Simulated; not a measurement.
# CH2BN (SMILES BC#N): wB97X/def2-TZVP

What is the vertical ionisation energy of CH2BN at wB97X/def2-TZVP? 

The results are computed with an electronic-structure code.

65 further runs of the same task are left out: 65 set aside as unsound or not needed. Runs told in other sessions of the task aren't counted.

### 1 Starting point

CH2BN has 5 atoms, charge 0, and is taken as a singlet. SMILES: `BC#N`. The coordinates come from a PBE0-D4/def2-TZVP relaxation.

Bond lengths: B1–C2 1.522 Å, C2–N3 1.154 Å, B1–H4 1.189 Å, B1–H5 1.189 Å. Angles: B1–C2–N3 180.0°, C2–B1–H4 118.9°, C2–B1–H5 118.9°, H4–B1–H5 122.2°.

### 2 The energy at wB97X/def2-TZVP

run.yaml

```yaml
crystal:
  periodic: [false, false, false]
  atoms:
    - {symbol: B, position_ang: [-0.219200, 0.441300, -0.341900]}
    - {symbol: C, position_ang: [0.352700, -0.696700, 0.490700]}
    - {symbol: "N", position_ang: [0.786500, -1.559600, 1.122200]}
    - {symbol: H, position_ang: [-0.744300, 0.187400, -1.377600]}
    - {symbol: H, position_ang: [-0.125900, 1.554000, 0.065300]}
basis:
  gaussian:
    orbitals: def2-TZVP
hamiltonian:
  xc: {name: wB97X}
accuracy: high
output: {orbitals: {seedname: orbitals}}
```

Started as:

```console
$ dft run run.yaml --threads 1 --pin off --max-ram 3480MiB --events-out events.jsonl --progress --plain --runs-dir runs
```

The log of the run:

```text
Warning: RAYON_NUM_THREADS=1 ignored (pool sized by the plan → 1); use --threads N
Functional definition: wB97X
  name "wB97X"
  parameter omega = 0.3/bohr
  parameter cx = 0.157706
  parameter cx1 = 0.726479
  parameter cx2 = 1.04760
  parameter cx3 = -5.70635
  parameter cx4 = 13.2794
  parameter css1 = -4.33879
  parameter css2 = 18.2308
  parameter css3 = -31.7430
  parameter css4 = 17.2901
  parameter cos1 = 2.37031
  parameter cos2 = -11.3995
  parameter cos3 = 6.58405
  parameter cos4 = -3.78132
  exchange = spin_sum(e_x_unif_sr(omega)*poly(b97_u_x, 1 - cx, cx1, cx2, cx3, cx4)) + cx*exact_x_sr(omega)
      + exact_x_lr(omega)
  correlation = spin_sum(e_c_pw_same_spin*poly(b97_u_same, 1, css1, css2, css3, css4))
      + integral(e_c_pw_opposite_spin*poly(b97_u_opposite, 1, cos1, cos2, cos3, cos4))
1710 factors; integrals over basis functions are off by at most 3.6e-9 eV
301 factors; integrals over basis functions are off by at most 1.4e-9 eV
mean field evaluation 1: about -3232.4215 eV, gradient 3.4e1 eV
mean field evaluation 2: about -3231.6719 eV, gradient 4.0e1 eV
mean field evaluation 4: about -3234.8294 eV, gradient 1.5e0 eV
mean field evaluation 8: about -3234.8333 eV, gradient 4.4e-2 eV
mean field evaluation 16: about -3234.8333 eV, gradient 6.5e-6 eV
mean field -3234.83332937 eV, -118.8779322057 hartree, gradient 5.5e-8 eV, S^2 0.000000; 0 other end points of the search recorded, 0 dependent functions left out
reference -3234.83332652 eV, -118.8779321007 hartree; 10, 10 occupied and 95, 95 virtual orbitals, 1710 factors
Total energy: -3234.83332652 eV, -118.8779321007 hartree
```

It took 15 s on 1 thread of Arm Neoverse V2, shared host; peak memory 0.37 GiB.

### 3 The doublet cation

job.yaml

```yaml
crystal:
  periodic: [false, false, false]
  atoms:
    - {symbol: B, position_ang: [-0.219200, 0.441300, -0.341900]}
    - {symbol: C, position_ang: [0.352700, -0.696700, 0.490700]}
    - {symbol: N, position_ang: [0.786500, -1.559600, 1.122200]}
    - {symbol: H, position_ang: [-0.744300, 0.187400, -1.377600]}
    - {symbol: H, position_ang: [-0.125900, 1.554000, 0.065300]}
basis:
  gaussian: {orbitals: def2-TZVP}
total_charge: 1
magnetization: {spin_polarized: true, initial_magnetization: 1}
hamiltonian: {xc: {name: wB97X}}
accuracy: high
output: {orbitals: {seedname: orbitals}}
```

Started as:

```console
$ dft run job.yaml --threads 1 --pin off --max-ram 3480MiB --events-out events.jsonl --progress --plain --runs-dir runs
```

The log of the run:

```text
Warning: RAYON_NUM_THREADS=1 ignored (pool sized by the plan → 1); use --threads N
[... 17 set-up lines as earlier in the session ...]
      + exact_x_lr(omega)
[... 1 set-up line as earlier in the session ...]
      + integral(e_c_pw_opposite_spin*poly(b97_u_opposite, 1, cos1, cos2, cos3, cos4))
1710 factors; integrals over basis functions are off by at most 3.6e-9 eV
301 factors; integrals over basis functions are off by at most 1.4e-9 eV
mean field evaluation 1: about -3212.8953 eV, gradient 4.2e1 eV
mean field evaluation 2: about -3188.4896 eV, gradient 7.6e1 eV
mean field evaluation 4: about -3221.5635 eV, gradient 4.6e0 eV
mean field evaluation 8: about -3222.2400 eV, gradient 5.7e-1 eV
mean field evaluation 16: about -3222.3498 eV, gradient 1.2e-2 eV
mean field evaluation 32: about -3222.3498 eV, gradient 6.8e-6 eV
mean field -3222.34984636 eV, -118.4191726665 hartree, gradient 7.2e-8 eV, S^2 0.763194; 4 other end points of the search recorded, 0 dependent functions left out
reference -3222.34984350 eV, -118.4191725616 hartree; 10, 9 occupied and 95, 96 virtual orbitals, 1710 factors
Total energy: -3222.34984350 eV, -118.4191725616 hartree
```

It took 47 s on 1 thread of Arm Neoverse V2, shared host; peak memory 0.55 GiB.

### 4 Summary of results

At wB97X/def2-TZVP:

| quantity | value |
| --- | --- |
| singlet CH2BN: total energy | -118.87793 Eh |
| singlet CH2BN: HOMO energy | -12.20 eV |
| singlet CH2BN: LUMO energy | -1.03 eV |
| singlet CH2BN: HOMO–LUMO gap | 11.18 eV |
| doublet cation: total energy | -118.41917 Eh |
| doublet cation: HOMO energy (highest over α and β) | -20.66 eV |
| doublet cation: LUMO energy (lowest over α and β) | -12.77 eV |
| doublet cation: ⟨S²⟩ | 0.763 |
| vertical ionisation energy (to the doublet cation) | 12.483 eV |

Removing an electron at fixed nuclei costs 12.48 eV (1204 kJ/mol). −ε(HOMO) before ionisation, 12.20 eV, is 0.28 eV below this ionisation energy.
